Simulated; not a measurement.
Reactions of C₄H₅FO (`CC1OC1=CF`).

Isolated molecules relaxed with PBE0-D4/def2-TZVP; ΔE leaves out vibrations. CCSD(T)/CBS is the MP2 limit (def2-TZVPP, def2-QZVPP) plus CCSD(T) − MP2 in def2-TZVPP, frozen cores. This one scheme is used for every species, atoms too. Double bonds are as drawn, so ΔE can hold a change between cis and trans. DFT in def2-TZVPP. B3LYP here is the variant with VWN-RPA as its local correlation; programs differ in this. Open shells (•) are unrestricted, without spin–orbit coupling. Spin–orbit coupling would lower the free atoms: a little for C, F, O. Each species was taken in one conformer, which may not be the lowest.

| reaction | HF/CBS(def2) (kJ/mol) | B3LYP-D4 (kJ/mol) | CCSD(T)/CBS(def2) (kJ/mol) |
| --- | --- | --- | --- |
| `CC1O/C1=C/F` → `C=C(O)C(=C)F` | -133 | -123 | -124 |
| `CC1O/C1=C/F` → 4 C• + F• + 5 H• + O• | 3227 | 4593 | 4580 |
| `CC1O/C1=C/F` → `OC(F)C1C=C1` | 8 | 25 | 5 |
| `CC1O/C1=C/F` → `C#CCOCF` | -35 | -2 | -14 |
| `CC1O/C1=C/F` → `COC1=C(F)C1` | 120 | 122 | 122 |
| `CC1O/C1=C/F` → `C#COC(C)F` | -19 | 11 | 3 |
| `CC1O/C1=C/F` → `COC1(F)C=C1` | 34 | 52 | 42 |

Largest T1 diagnostic: 0.013, for `CC1O/C1=C/F`.

Wall times of runs on species here (11 atoms): PBE0-D4/def2-TZVPP single point (7 runs), 2.2 to 2.9 s each; CCSD(T)/def2-TZVPP single point (7 runs), 1.9 to 4.1 min each. They ran on 4 threads of various Arm Neoverse and Intel Xeon processors. The hosts were shared, so the times are rough. The program was a development build.
